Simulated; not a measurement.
A run for the program: R-BHLYP/def2-TZVPPD on CH3F (SMILES CF). Files ending in .json are basis or fitting sets from the Basis Set Exchange.

Input:
```yaml
crystal:
  periodic: [false, false, false]
  atoms:
    - {symbol: C, position_ang: [-0.38878277, -0.57354343, 3.42980110]}
    - {symbol: F, position_ang: [0.82840653, -0.54719324, 2.75736416]}
    - {symbol: H, position_ang: [-1.18848942, -0.38937116, 2.71199217]}
    - {symbol: H, position_ang: [-0.51336985, -1.55451909, 3.89000527]}
    - {symbol: H, position_ang: [-0.38268874, 0.20320699, 4.19546880]}
basis:
  gaussian:
    orbitals: def2-TZVPPD.json
hamiltonian:
  xc: {name: BHLYP}
scf: {lower_state_search: off}
```

Program output:

```
WARN dft: RAYON_NUM_THREADS=1 ignored (pool sized by the plan → 1); use --threads N
Functional definition: BHLYP
these checks for a lower state are left out or cut short: stability, starts, cluster_reference, orbital_swaps, neighbouring_geometries, increment
integrals: 0.02 GiB planned
625 factors; their error is unknown
mean field: 0.34 GiB planned
mean field evaluation 1: about -3801.2146 eV, gradient 2.6e1 eV
mean field evaluation 2: about -3801.7306 eV, gradient 2.3e1 eV
mean field evaluation 4: about -3802.5172 eV, gradient 1.1e0 eV
mean field evaluation 8: about -3802.5307 eV, gradient 4.1e-1 eV
mean field evaluation 16: about -3802.5309 eV, gradient 3.8e-7 eV
mean field -3802.53091533 eV, -139.7404336902 hartree, gradient 9.0e-7 eV, S^2 0.000000; 0 other end points of the search recorded, 0 dependent functions left out
reference -3802.53104929 eV, -139.7404386132 hartree; 9, 9 occupied and 119, 119 virtual orbitals, 625 factors
Total energy: -3802.53104929 eV, -139.7404386132 hartree
Checks for a lower state left out: stability, starts, cluster_reference, orbital_swaps, neighbouring_geometries, increment
```

The calculation finished and met its thresholds.

Cost: very roughly 1.0 core-seconds.
